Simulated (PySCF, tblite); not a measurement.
C4H6Cl2.
Atom-mapped SMILES: `[CH3:1]/[CH:2]=[C:3](/[Cl:4])[CH2:5][Cl:6]` (hydrogens: H7, H8, H9 on C1; H10 on C2; H11, H12 on C5)

Structure optimised with GFN2-xTB, isolated species.

**Question.** List the bond lengths, angles and torsions at this level.

**Answer.** 
```csv
bond,length (Å)
C1–C2,1.490
C2=C3,1.327
C3–Cl4,1.739
C3–C5,1.492
C5–Cl6,1.799
"C1–H7, C1–H8, C1–H9",1.088
C2–H10,1.081
"C5–H11, C5–H12",1.089
```

Bonds in one row agree within 0.01 Å and their mean is given. A selection of angles:
```csv
angle,degrees
C2–C1–H7,109.3
C2–C1–H9,112.3
H7–C1–H8,107.5
H7–C1–H9,108.6
C1–C2–C3,125.5
C1–C2–H10,115.7
C3–C2–H10,118.9
C2–C3–Cl4,119.5
C2–C3–C5,126.4
Cl4–C3–C5,114.1
C3–C5–Cl6,110.6
C3–C5–H11,111.6
Cl6–C5–H11,106.4
Cl6–C5–H12,106.5
H11–C5–H12,110.1
```

Torsions: C1–C2–C3–Cl4 179° (antiperiplanar); C2–C3–C5–Cl6 74° (synclinal). The mirror-image conformer, all signs reversed, is as good.

The C–C distances run from 1.327 Å (C2=C3, drawn double) to 1.492 Å (C3–C5, drawn single), a spread of 0.165 Å. The 2 C–Cl bonds span 1.739 Å (C3–Cl4, drawn single) to 1.799 Å (C5–Cl6, drawn single), a spread of 0.060 Å. Of the pairs four or more bonds apart, C5···H9 is among the closest relative to their van der Waals radii: 2.67 Å, 92 % of the sum of Bondi's values.

Point group: C1 (no symmetry element, even within 0.4 Å). Its GFN2-xTB frequencies are all real (lowest 37 cm⁻¹). The numbers are those of one conformer. 3 starts were optimised and ended at 0.00, 0.07 and 2.55 kcal/mol (GFN2-xTB); the lowest of these is shown.

The numbers are calculated, not measured.

Time and hardware: one of the runs behind this, the PBE0/pcSseg-1 NMR shielding run (12 atoms in its input), took 18 s (wall time) on one thread (processor not recorded).
